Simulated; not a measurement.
Harmonic frequencies (cm⁻¹) at PBE0-D4/def2-TZVP from the program: 66, 191, 428, 451, 495, 562, 695, 741, 806, 835, 871, 972, 1012, 1094, 1154, 1166, 1219, 1228, 1292, 1306, 1432, 1434, 1484, 1846, 3058, 3059, 3071, 3126, 3140, 3145.

**Question.** Which molecule is it?
A. `C/C=C\C`
B. `O=C1CCSC1`
C. `C/C(O)=C\C=S`
D. `Cc1ncc[nH]1`

**Answer.** B.

Wall times of runs on species here: PBE0-D4/def2-TZVP vibrational analysis (4 runs), 96 s to 5.6 min each. They ran on 4 threads of Arm Neoverse V1 or Intel Xeon at 2.7 GHz (where recorded). Some shared hosts; development build.
